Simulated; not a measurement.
Input file:

```yaml
crystal:
  periodic: [false, false, false]
  atoms:
    - {symbol: Ga, position_ang: [-0.000007, -0.160848, 2.704498]}
    - {symbol: Ga, position_ang: [-0.000033, -0.165630, 0.427603]}
    - {symbol: O, position_ang: [0.000020, -0.265468, -1.348973]}
    - {symbol: H, position_ang: [0.000020, 0.591945, -1.783128]}
basis:
  gaussian: {orbitals: cc-pVDZ}
total_charge: 1
magnetization: {spin_polarized: false, initial_magnetization: 4}
correlation: {method: ccsdt_q, electrons: outside_noble_gas}
```

```sh
$ dft run in.yaml --threads 1 --pin off --events-out ev --progress --plain --max-ram 2393MiB
```

Log:

```
1414 factors; integrals over basis functions are off by at most 1.4e-7 eV
mean field evaluation 1: about -106695.7798 eV, gradient 6.4e1 eV
mean field evaluation 2: about -106695.7928 eV, gradient 6.4e1 eV
mean field evaluation 4: about -106705.1369 eV, gradient 2.9e1 eV
mean field evaluation 8: about -106708.1831 eV, gradient 5.6e-1 eV
mean field evaluation 16: about -106708.1858 eV, gradient 2.1e-6 eV
mean field evaluation 32: about -106707.0465 eV, gradient 5.7e0 eV
mean field evaluation 64: about -106709.0539 eV, gradient 1.8e-1 eV
mean field evaluation 96: about -106708.3411 eV, gradient 3.8e0 eV
mean field evaluation 128: about -106709.0282 eV, gradient 6.8e-1 eV
mean field evaluation 160: about -106708.1858 eV, gradient 9.2e-4 eV
...
mean field -106709.05696529 eV, -3921.4855134777 hartree, gradient 3.0e-6 eV, S^2 6.000000; 22 other end points of the search recorded, 0 dependent functions left out
...
determinant -106709.05696529 eV, -3921.4855134777 hartree, with singles and doubles -106715.80392869 eV, -3921.7334598093 hartree
determinant -106708.28272342 eV, -3921.4570606138 hartree, with singles and doubles -106715.18085249 eV, -3921.7105621815 hartree
determinant -106708.18583303 eV, -3921.4534999577 hartree, with singles and doubles -106715.19331670 eV, -3921.7110202326 hartree
determinant -106707.31726107 eV, -3921.4215805270 hartree, with singles and doubles -106713.81949912 eV, -3921.6605333679 hartree
determinant -106707.21009342 eV, -3921.4176421883 hartree, with singles and doubles -106713.78349441 eV, -3921.6592102192 hartree
determinant -106706.73284361 eV, -3921.4001035814 hartree, with singles and doubles -106713.12597869 eV, -3921.6350469623 hartree
determinant -106706.68239951 eV, -3921.3982497949 hartree, with singles and doubles -106713.09001839 eV, -3921.6337254455 hartree
determinant -106706.61683964 eV, -3921.3958405141 hartree, with singles and doubles -106713.08822039 eV, -3921.6336593702 hartree
determinant -106705.93833076 eV, -3921.3709057728 hartree, with singles and doubles -106712.38480220 eV, -3921.6078092285 hartree
determinant -106705.75351218 eV, -3921.3641138151 hartree, with singles and doubles -106712.82834028 eV, -3921.6241089524 hartree
determinant -106705.74770304 eV, -3921.3639003333 hartree, with singles and doubles -106712.15503958 eV, -3921.5993656080 hartree
determinant -106705.70595490 eV, -3921.3623661174 hartree, with singles and doubles -106712.77745445 eV, -3921.6222389325 hartree
29 core orbitals not correlated, not the lowest: weight in the atoms' cores, before any rotation towards them, 0.926 or more for the frozen orbitals, at most 0.088 for the correlated occupied ones
reference -106709.05696529 eV, -3921.4855134777 hartree; 8, 4 occupied and 36, 40 virtual orbitals, 1414 factors
second order -5.81826237 eV of doubles, -0.14822280 eV of singles
...
cycle  15  -6.96119224 eV  change   -5.4e-5 eV  update   5.2e-5
cycle  16  -6.96121057 eV  change   -1.8e-5 eV  update   2.9e-5
cycle  17  -6.96121146 eV  change   -8.9e-7 eV  update   1.7e-5
cycle  18  -6.96120711 eV  change    4.4e-6 eV  update   1.1e-5
cycle  19  -6.96120677 eV  change    3.3e-7 eV  update   6.0e-6
cycle  20  -6.96120791 eV  change   -1.1e-6 eV  update   4.0e-6
cycle  21  -6.96120920 eV  change   -1.3e-6 eV  update   2.9e-6
cycle  22  -6.96120985 eV  change   -6.5e-7 eV  update   2.1e-6
cycle  23  -6.96120940 eV  change    4.5e-7 eV  update   1.6e-6
cycle  24  -6.96120932 eV  change    8.0e-8 eV  update   1.3e-6
perturbative correction -0.01429504 eV, -0.0005253329 hartree
Total energy: -106716.03246964 eV, -3921.7418585346 hartree
```

Ran on 1 thread of Arm Neoverse V2, shared host: 3 min wall, 0.81 GiB peak host memory.
